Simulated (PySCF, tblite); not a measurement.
# C₃H₄O: changes of charge, part 2 of 2

tblite 0.8.0 and PySCF 2.14.0. Atoms count from 0. The steps go on from the part before.

### 11 Harmonic vibrations (C₃H₄O+ (doublet), C[CH]C#[O+]): PBE0-D3(BJ)/def2-SVP

The job: settings as JSON, then the geometry in Å.

```
{"job": {"xc": "PBE0", "basis": "def2-SVP", "d3": "d3bj", "grid": 2, "kind": "hessian"}, "charge": 1, "multiplicity": 2}
C     -0.887349    -0.363272    -0.111505
C      0.256590     0.496006     0.224648
C      1.563611     0.180589    -0.087457
O      2.631971    -0.079378    -0.344362
H     -0.620755    -1.290716    -0.631439
H     -1.600964     0.226214    -0.721816
H     -1.440897    -0.591911     0.821304
H      0.134934     1.455589     0.752085
```

Output:

```text
coarse grid: 6824 points
cycle   1  E = -191.0903445042  dE =  8.609e-01  |g| = 4.793e-01  |ddm| = 2.102e+00
cycle   2  E = -190.6012625398  dE =  4.891e-01  |g| = 1.224e+00  |ddm| = 1.087e+00
cycle   3  E = -191.1925381319  dE = -5.913e-01  |g| = 8.416e-02  |ddm| = 7.554e-01
cycle   4  E = -191.1958254451  dE = -3.287e-03  |g| = 4.071e-02  |ddm| = 1.245e-01
cycle   5  E = -191.1966816098  dE = -8.562e-04  |g| = 7.788e-03  |ddm| = 4.321e-02
cycle   6  E = -191.1967250924  dE = -4.348e-05  |g| = 3.418e-03  |ddm| = 9.298e-03
cycle   7  E = -191.1967422078  dE = -1.712e-05  |g| = 1.480e-03  |ddm| = 6.408e-03
cycle   8  E = -191.1967457081  dE = -3.500e-06  |g| = 7.427e-04  |ddm| = 3.272e-03
final grid: 66320 points
cycle   9  E = -191.2311684645  dE =  9.898e-07  |g| = 7.533e-03  |ddm| = 1.273e-02
cycle  10  E = -191.2310748089  dE =  9.366e-05  |g| = 1.722e-02  |ddm| = 1.516e-02
cycle  11  E = -191.2311919399  dE = -1.171e-04  |g| = 1.056e-03  |ddm| = 1.063e-02
cycle  12  E = -191.2311925106  dE = -5.707e-07  |g| = 1.904e-04  |ddm| = 9.204e-04
cycle  13  E = -191.2311925714  dE = -6.076e-08  |g| = 1.201e-04  |ddm| = 3.849e-04
cycle  14  E = -191.2311925987  dE = -2.736e-08  |g| = 4.641e-05  |ddm| = 2.914e-04
cycle  15  E = -191.2311926029  dE = -4.225e-09  |g| = 1.672e-05  |ddm| = 1.355e-04
cycle  16  E = -191.2311926032  dE = -2.507e-10  |g| = 8.355e-06  |ddm| = 2.966e-05
cycle  17  E = -191.2311926032  dE = -5.036e-11  |g| = 1.805e-06  |ddm| = 1.054e-05
converged SCF energy = -191.2311926032

mode    cm-1
  1     110.2
  2     205.0
  3     438.4
  4     614.7
  5     669.3
  6     858.9
  7     913.3
  8    1087.6
  9    1165.0
 10    1293.1
 11    1366.3
 12    1383.5
 13    1459.3
 14    2333.1
 15    3006.0
 16    3070.2
 17    3160.7
 18    3209.2
ZPE 157.571  H(298)-E 172.774  G(298)-E 85.143 kJ/mol  S 293.91 J/(mol K)
```

Run time: 2.1 min. Hardware: 1 thread of Intel Xeon Platinum 8259CL at 2.50GHz, shared host; peak memory 1.3 GiB.

Zero-point energy 157.57 kJ/mol (xTB gave 151.63).

### 12 Single point (C₃H₄O): wB97X-D3(BJ)/ma-def2-TZVP

Geometry: PBE0-D3(BJ)/def2-SVP, that of another charge or spin state.

The job, as its differences from that of step 11:

```diff
@@ -1,2 +1,2 @@
-{"job": {"xc": "PBE0", "basis": "def2-SVP", "d3": "d3bj", "grid": 2, "kind": "hessian"}, "charge": 1, "multiplicity": 2}
+{"job": {"kind": "sp", "xc": "wB97X", "basis": "ma-def2-TZVP", "d3": "d3bj", "grid": 2}, "charge": 0, "multiplicity": 1}
 C     -0.887349    -0.363272    -0.111505
```

Output:

```text
coarse grid: 6824 points
cycle   1  E = -191.9706466939  dE =  6.448e-01  |g| = 6.420e-01  |ddm| = 2.113e+00
cycle   2  E = -191.9178160443  dE =  5.283e-02  |g| = 9.040e-01  |ddm| = 7.845e-01
cycle   3  E = -192.0524533366  dE = -1.346e-01  |g| = 6.728e-02  |ddm| = 4.163e-01
cycle   4  E = -192.0532599978  dE = -8.067e-04  |g| = 3.647e-02  |ddm| = 6.550e-02
cycle   5  E = -192.0536032438  dE = -3.432e-04  |g| = 5.679e-03  |ddm| = 3.146e-02
cycle   6  E = -192.0536177326  dE = -1.449e-05  |g| = 1.423e-03  |ddm| = 7.854e-03
cycle   7  E = -192.0536196787  dE = -1.946e-06  |g| = 5.467e-04  |ddm| = 3.557e-03
final grid: 66320 points
cycle   8  E = -192.0477968320  dE = -2.521e-05  |g| = 4.932e-03  |ddm| = 4.859e-02
cycle   9  E = -192.0477935863  dE =  3.246e-06  |g| = 6.662e-03  |ddm| = 5.412e-03
cycle  10  E = -192.0478009406  dE = -7.354e-06  |g| = 2.644e-04  |ddm| = 3.074e-03
cycle  11  E = -192.0478009561  dE = -1.543e-08  |g| = 1.332e-04  |ddm| = 3.879e-04
cycle  12  E = -192.0478009602  dE = -4.136e-09  |g| = 2.342e-05  |ddm| = 1.272e-04
converged SCF energy = -192.0478009602
```

Run time: 5.6 s. Hardware: 1 thread of Intel Xeon Platinum 8259CL at 2.50GHz, shared host; peak memory 0.58 GiB.

### 13 Single point (C₃H₄O+ (doublet), C[CH]C#[O+]): wB97X-D3(BJ)/ma-def2-TZVP

Geometry: PBE0-D3(BJ)/def2-SVP.

The job, as its differences from that of step 12:

```diff
@@ -1,2 +1,2 @@
-{"job": {"kind": "sp", "xc": "wB97X", "basis": "ma-def2-TZVP", "d3": "d3bj", "grid": 2}, "charge": 0, "multiplicity": 1}
+{"job": {"kind": "sp", "xc": "wB97X", "basis": "ma-def2-TZVP", "d3": "d3bj", "grid": 2}, "charge": 1, "multiplicity": 2}
 C     -0.887349    -0.363272    -0.111505
```

Output:

```text
final grid: 66320 points
cycle   1  E = -191.7169808760  dE = -2.936e-02  |g| = 1.641e-01  |ddm| = 3.171e-01
cycle   2  E = -191.7215470126  dE = -4.566e-03  |g| = 1.360e-01  |ddm| = 1.743e-01
cycle   3  E = -191.7290984531  dE = -7.551e-03  |g| = 4.602e-02  |ddm| = 8.258e-02
cycle   4  E = -191.7297917564  dE = -6.933e-04  |g| = 7.378e-03  |ddm| = 2.134e-02
cycle   5  E = -191.7298497959  dE = -5.804e-05  |g| = 3.396e-03  |ddm| = 9.177e-03
cycle   6  E = -191.7298732811  dE = -2.349e-05  |g| = 1.183e-03  |ddm| = 6.587e-03
cycle   7  E = -191.7298770676  dE = -3.786e-06  |g| = 3.957e-04  |ddm| = 2.903e-03
cycle   8  E = -191.7298774263  dE = -3.587e-07  |g| = 1.923e-04  |ddm| = 8.164e-04
cycle   9  E = -191.7298775070  dE = -8.073e-08  |g| = 1.010e-04  |ddm| = 3.363e-04
cycle  10  E = -191.7298775324  dE = -2.536e-08  |g| = 5.011e-05  |ddm| = 1.804e-04
cycle  11  E = -191.7298775403  dE = -7.875e-09  |g| = 1.541e-05  |ddm| = 1.353e-04
converged SCF energy = -191.7298775403
```

Run time: 11 s. Hardware: 1 thread of Intel Xeon Platinum 8259CL at 2.50GHz, shared host; peak memory 0.61 GiB.

### 14 Single point (C₃H₄O): wB97X-D3(BJ)/ma-def2-TZVP in tetrahydrofuran

Geometry: PBE0-D3(BJ)/def2-SVP.

The job: settings as JSON, then the geometry in Å.

```
{"job": {"kind": "sp", "xc": "wB97X", "basis": "ma-def2-TZVP", "d3": "d3bj", "grid": 2, "solvent": "tetrahydrofuran"}, "charge": 0, "multiplicity": 1}
C     -0.910601    -0.338504    -0.096897
C      0.289437     0.504615     0.234854
C      1.530261     0.181745    -0.064738
O      2.627575    -0.101430    -0.330711
H     -0.622883    -1.261621    -0.619176
H     -1.612419     0.206384    -0.748413
H     -1.457903    -0.629377     0.814008
H      0.172993     1.457239     0.760480
```

Output:

```text
final grid: 66320 points
cycle   1  E = -192.0598159370  dE = -2.764e-04  |g| = 2.043e-02  |ddm| = 1.032e-01
cycle   2  E = -192.0597974522  dE =  1.848e-05  |g| = 2.534e-02  |ddm| = 3.743e-02
cycle   3  E = -192.0599063435  dE = -1.089e-04  |g| = 2.279e-03  |ddm| = 1.184e-02
cycle   4  E = -192.0599094589  dE = -3.115e-06  |g| = 5.251e-04  |ddm| = 1.006e-02
cycle   5  E = -192.0599095791  dE = -1.202e-07  |g| = 1.575e-04  |ddm| = 1.430e-03
cycle   6  E = -192.0599095900  dE = -1.093e-08  |g| = 6.971e-05  |ddm| = 4.440e-04
cycle   7  E = -192.0599095919  dE = -1.859e-09  |g| = 1.696e-05  |ddm| = 2.338e-04
converged SCF energy = -192.0599095919
```

Wall time 5.7 s (1 thread of Intel Xeon Platinum 8259CL at 2.50GHz, shared host); peak memory 0.62 GiB.

### 15 Single point (C3H4O+ (doublet), C[CH]C#[O+]): wB97X-D3(BJ)/ma-def2-TZVP in tetrahydrofuran

Geometry: PBE0-D3(BJ)/def2-SVP.

The job: settings as JSON, then the geometry in Å.

```
{"job": {"kind": "sp", "xc": "wB97X", "basis": "ma-def2-TZVP", "d3": "d3bj", "grid": 2, "solvent": "tetrahydrofuran"}, "charge": 1, "multiplicity": 2}
C     -0.887349    -0.363272    -0.111505
C      0.256590     0.496006     0.224648
C      1.563611     0.180589    -0.087457
O      2.631971    -0.079378    -0.344362
H     -0.620755    -1.290716    -0.631439
H     -1.600964     0.226214    -0.721816
H     -1.440897    -0.591911     0.821304
H      0.134934     1.455589     0.752085
```

Output:

```text
final grid: 66320 points
cycle   1  E = -191.8186981182  dE = -4.541e-04  |g| = 2.847e-02  |ddm| = 9.066e-02
cycle   2  E = -191.8184682364  dE =  2.299e-04  |g| = 3.958e-02  |ddm| = 3.548e-02
cycle   3  E = -191.8189948464  dE = -5.266e-04  |g| = 1.947e-03  |ddm| = 1.609e-02
cycle   4  E = -191.8189982110  dE = -3.365e-06  |g| = 9.090e-04  |ddm| = 5.006e-03
cycle   5  E = -191.8189991099  dE = -8.989e-07  |g| = 2.884e-04  |ddm| = 2.089e-03
cycle   6  E = -191.8189992749  dE = -1.650e-07  |g| = 1.614e-04  |ddm| = 5.000e-04
cycle   7  E = -191.8189993329  dE = -5.794e-08  |g| = 4.835e-05  |ddm| = 3.716e-04
cycle   8  E = -191.8189993389  dE = -6.037e-09  |g| = 2.161e-05  |ddm| = 1.150e-04
converged SCF energy = -191.8189993389
```

Wall time 9.7 s (1 thread of Intel Xeon Platinum 8259CL at 2.50GHz, shared host); peak memory 0.63 GiB.

### 16 Changes of charge: wB97X-D3(BJ)/ma-def2-TZVP

This step combines the energies above: geometries from PBE0-D3(BJ)/def2-SVP, zero-point and thermal terms from PBE0-D3(BJ)/def2-SVP.

The job: settings as JSON, then the geometry in Å.

```
{"job": {"kind": "rx", "dirs": [1], "geom": {"xc": "PBE0", "basis": "def2-SVP", "d3": "d3bj", "grid": 1}, "hess": 1, "level": {"xc": "wB97X", "basis": "ma-def2-TZVP", "d3": "d3bj", "solvents": ["tetrahydrofuran"]}}, "charge": 0, "multiplicity": 1}
C     -0.910601    -0.338504    -0.096897
C      0.289437     0.504615     0.234854
C      1.530261     0.181745    -0.064738
O      2.627575    -0.101430    -0.330711
H     -0.622883    -1.261621    -0.619176
H     -1.612419     0.206384    -0.748413
H     -1.457903    -0.629377     0.814008
H      0.172993     1.457239     0.760480
```

Output (the driver's rows laid out field by field):

```text
ionisation and electron attachment, wB97X-D3(BJ)/ma-def2-TZVP // PBE0-D3(BJ)/def2-SVP

row 1
  change                  oxidation
  charge                  1
  multiplicity            2
  vertical_ev             9.0839
  vertical_s2             0.76
  formula                 C3H4O
  smiles                  C[CH]C#[O+]
  kept                    yes
  pieces                  1
  point_group             Cs
  adiabatic_electronic_ev 8.8895
  adiabatic_ev            8.8569
  free_energy_ev          8.8353
  s2                      0.757
  bonds_moved             1 2 1.317 1.38; 2 3 1.164 1.129; 0 1 1.504 1.47; 1 7 1.094 1.102
  spin_on                 1 C 0.652; 3 O 0.241
  charge_moved            1 C 0.33; 3 O 0.273; 2 C 0.137; 5 H 0.082
  vertical_back_ev        8.6511
  relaxation_parent_ev    0.2383
  relaxation_ion_ev       0.1944
  reorganisation_ev       0.4327
  solution                solvent tetrahydrofuran, absolute_potential_v 6.5013, solvation_parent_kj -8.8, solvation_ion_kj -233.99
```

Run time: 4.6 min. Hardware: 1 thread of Intel Xeon Platinum 8259CL at 2.50GHz, shared host; peak memory 0.61 GiB.

Energy taken up on oxidation, or given off on reduction (eV; adiabatic with zero-point energy):

```csv
change,product,vertical,adiabatic,free energy,reorganisation,⟨S²⟩
oxidation (multiplicity 2),C[CH]C#[O+],9.08,8.86,8.84,0.43,0.76
```

On oxidation to multiplicity 2 charge changes most on C1 (+0.33 e), O3 (+0.27 e), C2 (+0.14 e); the spin sits on C1 (0.65), O3 (0.24); the bond C1–C2 goes from 1.317 to 1.380 Å; the absolute potential is 6.50 V in tetrahydrofuran.

### 17 Results

What follows sums up all 2 parts.

```
                                     quantity                                value
    strongest single infrared mode (GFN2-xTB)                2291 cm⁻¹, 991 km/mol
                 zero-point energy (GFN2-xTB)                        37.5 kcal/mol
                                  point group                                   Cs
         rotational constants (main isotopes)                39.94, 4.45, 4.11 GHz
ionisation energy (wB97X-D3(BJ)/ma-def2-TZVP)  vertical 9.08 eV, adiabatic 8.86 eV
```

In words: No mode is imaginary among the 18: a minimum at this level. The strongest single mode, at 2291 cm⁻¹, moves mainly C2. Unscaled tight-binding wavenumbers are off by several per cent, some by more. Its intensities can rank the bands wrongly. Relaxing lowered the energy by 0.042 eV in 3 steps; the close pair that moved most is C1–C2, from 1.292 to 1.317 Å (PBE0/def2-SVP). At wB97X-D3(BJ)/ma-def2-TZVP, relaxation with the zero-point term after oxidation moves the energy taken up from 9.08 eV (vertical) to 8.86 eV (adiabatic, with zero-point energy).
